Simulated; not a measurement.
C$_{2}$H$_{4}$FNO, SMILES `O/C=N/CF`, 9 atoms. The species carries charge 0 and has multiplicity 1. All runs use 2 threads of an Arm Neoverse V1 on a shared host. Correlated methods freeze the cores.

(1) Give the basis size and wall time and peak host memory of each of these runs. RHF-CCSD(T)/def2-TZVPP energy; RKS PBE0-D4/def2-QZVPP energy; RKS PBE-QIDH (frozen core)/def2-TZVPP energy; RKS ωB97M-V/def2-QZVPP energy; RKS r2SCAN0-D4/def2-TZVPP energy; RKS PBE0-D4/def2-TZVP frequencies; RHF-MP2/def2-QZVPP energy; RKS PBE0-D4/def2-SVP energy; RKS PBE0-D4/def2-TZVP relaxation (7 steps); direct RPA on PBE orbitals/def2-TZVPP energy; RKS B3LYP-D4/def2-TZVPP energy and forces; RHF-CCSD(T)/def2-SVP energy. (Best estimate.)

## Answers

(1) Computed: Other jobs shared the machine, so times are rough.

| level | job | functions | wall time | peak host memory (GiB) |
| --- | --- | --- | --- | --- |
| RKS PBE0-D4/def2-SVP | energy | 90 | 1.1 s | 0.16 |
| RKS B3LYP-D4/def2-TZVPP | energy and forces | 211 | 4.1 s | 0.42 |
| RHF-CCSD(T)/def2-SVP | energy | 90 | 5.5 s | 0.35 |
| RKS r2SCAN0-D4/def2-TZVPP | energy | 211 | 5.5 s | 0.44 |
| direct RPA on PBE orbitals/def2-TZVPP | energy | 211 | 6 s | 0.42 |
| RKS PBE-QIDH (frozen core)/def2-TZVPP | energy | 211 | 6.5 s | 0.47 |
| RKS PBE0-D4/def2-QZVPP | energy | 405 | 7.5 s | 1 |
| RKS ωB97M-V/def2-QZVPP | energy | 405 | 19 s | 1.2 |
| RHF-MP2/def2-QZVPP | energy | 405 | 23 s | 2 |
| RKS PBE0-D4/def2-TZVP | relaxation (7 steps) | 179 | 29 s | 0.36 |
| RKS PBE0-D4/def2-TZVP | frequencies | 179 | 2.2 min | 0.36 |
| RHF-CCSD(T)/def2-TZVPP | energy | 211 | 2.3 min | 3.3 |

B3LYP here is the variant with VWN-RPA as its local correlation; programs differ in this.
